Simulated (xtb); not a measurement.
FLi, triplet, at the geometry of the source list (GFN-xTB shapes and energies of metal compounds can be far from the true ones) (a higher spin typed on purpose: for a closed-shell molecule this is an excited state); GFN2-xTB run with xtb 6.7.1.

Input for xtb:
```
$ xtb mol.xyz --gfn 2 --uhf 2 --acc 0.1 --json

# file mol.xyz
2

Li    -0.40640000    -0.33510000    -0.54900000
F      0.40640000     0.33510000     0.54900000
```

**Question.** Write the output that xtb gives for this input, abridged.

**Answer.** 
```
   ID    Z sym.   atoms
    1    3 Li     1
    2    9 F      2

           -------------------------------------------------
          |                Calculation Setup                |
           -------------------------------------------------

           -------------------------------------------------
          |                 G F N 2 - x T B                 |
           -------------------------------------------------

          ...................................................
          :                      SETUP                      :
          :.................................................:
          :  # basis functions                   8          :
          :  # atomic orbitals                   8          :
          :  # shells                            4          :
          :  # electrons                         8          :
          :  max. iterations                   250          :
          :  Hamiltonian                  GFN2-xTB          :
          :  restarted?                      false          :
          :  GBSA solvation                  false          :
          :  PC potential                    false          :
          :  electronic temp.          300.0000000     K    :
          :  accuracy                    0.1000000          :
          :  -> integral cutoff          0.3500000E+02      :
          :  -> integral neglect         0.1000000E-08      :
          :  -> SCF convergence          0.1000000E-06 Eh   :
          :  -> wf. convergence          0.1000000E-04 e    :
          :  Broyden damping             0.4000000          :
          :  net charge                          0          :
          :  unpaired electrons                  2          :
          ...................................................

 iter      E             dE          RMSdq      gap      omega  full diag
   1     -4.7407682 -0.474077E+01  0.192E+01    3.90       0.0  T
   2     -4.7875840 -0.468158E-01  0.112E+01    3.23       1.0  T
   3     -4.7967295 -0.914549E-02  0.317E+00    2.98       1.0  T
   4     -4.7968274 -0.978741E-04  0.795E-01    3.11       1.0  T
   5     -4.7968603 -0.329336E-04  0.302E-01    3.16       1.0  T
   6     -4.7968728 -0.124486E-04  0.112E-01    3.18       1.0  T
   7     -4.7968734 -0.611834E-06  0.538E-02    3.17       1.3  T
   8     -4.7968739 -0.569477E-06  0.341E-03    3.17      20.7  T
   9     -4.7968739 -0.490910E-09  0.456E-04    3.17     155.2  T
[...]
         :: total energy              -4.780036710179 Eh    ::
[...]
      -------------------------------------------------------------
         1        2.0000           -0.9001850             -24.4953
         2        1.9237           -0.6153314             -16.7440
         3        1.9237           -0.6153314             -16.7440
         4        1.1526           -0.6113330             -16.6352
         5        1.0000           -0.1809508              -4.9239 (HOMO)
         6                         -0.0645170              -1.7556 (LUMO)
         7                         -0.0645170              -1.7556
         8                          0.2463017               6.7022
      -------------------------------------------------------------
                  HL-Gap            0.1164338 Eh            3.1683 eV
             Fermi-level           -0.3678480 Eh          -10.0097 eV

     #   Z          covCN         q      C6AA      α(0)
     1   3 Li       0.604    -0.093   122.975    39.964
     2   9 F        0.604     0.093     8.647     3.469

 Mol. C6AA /au·bohr⁶  :        167.785554
 Mol. C8AA /au·bohr⁸  :      10745.173597
 Mol. α(0) /au        :         43.432504

Wiberg/Mayer (AO) data.
largest (>0.10) Wiberg bond orders for each atom

 ---------------------------------------------------------------------------
     #   Z sym  total        # sym  WBO       # sym  WBO       # sym  WBO
 ---------------------------------------------------------------------------
     1   3 Li   0.178 --     2 F    0.178
     2   9 F    0.178 --     1 Li   0.178
 ---------------------------------------------------------------------------

molecular dipole:
                 x           y           z       tot (Debye)
 q only:        0.142       0.117       0.192
   full:        0.967       0.797       1.307       4.602
molecular quadrupole (traceless):
                xx          xy          yy          xz          yz          zz
 q only:       -0.000       0.000      -0.000       0.000       0.000       0.000
  q+dip:        0.313      -1.532       0.908      -2.511      -2.070      -1.220
   full:        0.450      -2.206       1.307      -3.614      -2.980      -1.757

           -------------------------------------------------
          | TOTAL ENERGY               -4.780036710179 Eh   |
          | GRADIENT NORM               0.080348008491 Eh/α |
          | HOMO-LUMO GAP               3.168324323155 eV   |
           -------------------------------------------------

normal termination of xtb
```
